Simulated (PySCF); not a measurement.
A side-by-side comparison of computed properties.

First species: Cyclopropylacetonitrile, C5H7N.
Structure used (GFN2-xTB), in Å, numbered top down from 1:
```xyz
13
C5H7N angstrom
N     -2.5234    1.8072   -0.9754
C     -1.9682    0.9215   -0.5135
C     -1.2492   -0.1897    0.0588
C      0.1775   -0.2244   -0.4556
C      1.2282    0.6014    0.2212
C      1.2369   -0.8901    0.3688
H     -1.7744   -1.1137   -0.2053
H     -1.2581   -0.0828    1.1471
H      0.2439   -0.3277   -1.5319
H      1.9887    1.0653   -0.3874
H      0.9371    1.1974    1.0732
H      0.9533   -1.3103    1.3222
H      2.0035   -1.4536   -0.1400
```

Second species: C₅H₇N.
Cartesian coordinates in Å at the GFN2-xTB level; atoms count from 1:
```
atom  x, y, z in Å
C1    -1.8921   -0.5853    0.0870
C2    -0.4122   -0.7279    0.1452
C3     0.4669    0.2592   -0.0485
C4     1.9568    0.0873    0.0157
C5     0.0303    1.5746   -0.3333
N6    -0.2970    2.6497   -0.5639
H7    -2.3324   -0.8824    1.0394
H8    -2.2994   -1.2454   -0.6795
H9    -2.1837    0.4384   -0.1351
H10   -0.0404   -1.7213    0.3634
H11    2.3779    0.7327    0.7864
H12    2.2101   -0.9459    0.2404
H13    2.4108    0.3669   -0.9349
```

Levels: CAM-B3LYP/def2-SVPD for dipole moment, HOMO energy, LUMO energy, HOMO–LUMO gap, static isotropic polarisability and electronic spatial extent ⟨r²⟩ about the centre of nuclear charge; TDDFT CAM-B3LYP/def2-SVPD for lowest singlet excitation; TDA CAM-B3LYP/def2-SVPD for lowest triplet excitation (Tamm–Dancoff); GFN2-xTB for rotational constant A and rotational constant C. Geometries: GFN2-xTB. Each structure is a single optimised conformer of the isolated species, non-relativistic unless stated; the electronic structure was computed with PySCF and density fitting.

The conformers computed, where there is a choice (atom-mapped SMILES and torsion angles):
- `[N:1]#[C:2][CH2:3][CH:4]1[CH2:5][CH2:6]1`: C2–C3–C4–C5 85°

Values for the first species:

```
Dipole moment                                                     : 4.17 D
HOMO energy                                                       : -10.20 eV
LUMO energy                                                       : 1.15 eV
HOMO–LUMO gap                                                     : 11.35 eV
Lowest singlet excitation                                         : 7.87 eV
Lowest triplet excitation (Tamm–Dancoff)                          : 6.53 eV
Static isotropic polarisability                                   : 59.4 au
Electronic spatial extent ⟨r²⟩ about the centre of nuclear charge : 656 bohr²
Rotational constant A                                             : 10.928 GHz
Rotational constant C                                             : 1.865 GHz
```

(1) Estimate the same properties for the second species, and the change in each.

Results:

(1) 
```csv
property,first,second,second less first
dipole moment,4.17 D,4.18 D,+0.01 D
HOMO energy,-10.20 eV,-8.93 eV,+1.27 eV
LUMO energy,1.15 eV,0.00 eV,-1.15 eV
HOMO–LUMO gap,11.35 eV,8.93 eV,-2.42 eV
lowest singlet excitation,7.87 eV,6.23 eV,-1.64 eV
lowest triplet excitation (Tamm–Dancoff),6.53 eV,3.72 eV,-2.81 eV
static isotropic polarisability,59.4 au,65.2 au,+5.8 au
electronic spatial extent ⟨r²⟩ about the centre of nuclear charge,656 bohr²,635 bohr²,-21 bohr²
rotational constant A,10.928 GHz,4.343 GHz,-6.585 GHz
rotational constant C,1.865 GHz,1.960 GHz,+0.095 GHz
```

On the first: A dipole of 4.17 D is allowed in C1, and pure rotational transitions are dipole-allowed. The 8 singlets span 7.87 to 8.97 eV, and their oscillator strengths add up to 0.03.

On the second: The principal polarisabilities are 46.0, 67.1 and 82.4 au; their mean is the isotropic value.

Cost: of two timed runs behind this (TDDFT CAM-B3LYP/def2-SVPD; inputs of 13 atoms), the shorter took 18 s of wall time and the longer 22 s, on one thread (processor not recorded).
